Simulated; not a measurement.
# How far each method lies from UCCSDT(Q) for SiS, triplet

Geometry: that of the SiS, singlet, kept fixed.

```yaml
atoms:
  - { symbol: Si, position_ang: [0.0000, 0.0000, 0.0000] }
  - { symbol: S, position_ang: [0.0000, 0.0000, 1.9300] }
```

Basis cc-pVTZ. Correlated methods freeze the noble-gas cores, which leaves 10 electrons in 58 orbitals. R marks a restricted (for open shells ROHF) determinant, U an unrestricted one. Active spaces: valence = (10e, 8o) chosen from the atoms' valence shells.

Full CI isn't at hand for all of this; UCCSDT(Q) serves as the reference, and is uncertain by about the last step of the cluster series. The frozen core follows each run's orbitals, which can shift R against U totals by a few meV.

HF rows are the lowest solutions found. Coupled cluster chose its determinant by trial CCSD, here up to 0.17 eV above the lowest Hartree–Fock solution of its kind, and MP2 stands on that determinant too. For open shells CISD is restricted-active-space CI with the open shells as a complete middle space.

* UHF ⟨S²⟩: 2.040
* ⟨S²⟩ of the determinant under UCCSD: 2.036
* T1 diagnostic (RCCSD): 0.0430
* largest doubles amplitude (RCCSD): 0.072
* T1 diagnostic (UCCSD): 0.0313

```json
{"level": "RHF†", "E − E(UCCSDT(Q)) (meV)": "7689", "share of correlation (%)": "–", "wall time": "–"}
{"level": "UHF†", "E − E(UCCSDT(Q)) (meV)": "7387", "share of correlation (%)": "–", "wall time": "8 s"}
{"level": "RMP2", "E − E(UCCSDT(Q)) (meV)": "1169", "share of correlation (%)": "84.84", "wall time": "–"}
{"level": "UMP2", "E − E(UCCSDT(Q)) (meV)": "1157", "share of correlation (%)": "84.99", "wall time": "–"}
{"level": "CISD†", "E − E(UCCSDT(Q)) (meV)": "1258", "share of correlation (%)": "–", "wall time": "12 s"}
{"level": "RCCSD", "E − E(UCCSDT(Q)) (meV)": "530", "share of correlation (%)": "93.12", "wall time": "–"}
{"level": "UCCSD", "E − E(UCCSDT(Q)) (meV)": "521", "share of correlation (%)": "93.24", "wall time": "–"}
{"level": "RCCSD(T)", "E − E(UCCSDT(Q)) (meV)": "72", "share of correlation (%)": "99.06", "wall time": "60 s"}
{"level": "UCCSD(T)", "E − E(UCCSDT(Q)) (meV)": "75", "share of correlation (%)": "99.03", "wall time": "41 s"}
{"level": "BCCD(T)", "E − E(UCCSDT(Q)) (meV)": "77", "share of correlation (%)": "99.00", "wall time": "31 s"}
{"level": "RCCSDT", "E − E(UCCSDT(Q)) (meV)": "40", "share of correlation (%)": "99.48", "wall time": "–"}
{"level": "UCCSDT", "E − E(UCCSDT(Q)) (meV)": "38", "share of correlation (%)": "99.51", "wall time": "–"}
{"level": "RCCSDT(Q)", "E − E(UCCSDT(Q)) (meV)": "8", "share of correlation (%)": "99.90", "wall time": "3.3 min"}
{"level": "CASSCF (valence space)†", "E − E(UCCSDT(Q)) (meV)": "6665", "share of correlation (%)": "–", "wall time": "–"}
{"level": "NEVPT2 (valence space)†", "E − E(UCCSDT(Q)) (meV)": "1632", "share of correlation (%)": "–", "wall time": "14 s"}
{"level": "MRCISD (valence space)†", "E − E(UCCSDT(Q)) (meV)": "880", "share of correlation (%)": "–", "wall time": "–"}
{"level": "MRCISD+Q (valence space)†", "E − E(UCCSDT(Q)) (meV)": "244", "share of correlation (%)": "–", "wall time": "16 s"}
```

A dagger marks rows that describe another state than the reference (another or a broken symmetry, a higher spin or other natural occupations), so the difference isn't the method's error.

The correlation energy at UCCSDT(Q), counted from the determinant under the R cluster runs, is -7.710 eV. That run took 2.9 min on 1 thread of AMD EPYC, shared host.

Times hold each run's SCF and search for its determinant on a shared host, so for small cases they say little of a method's own cost; they ran on 1 thread of AMD EPYC.
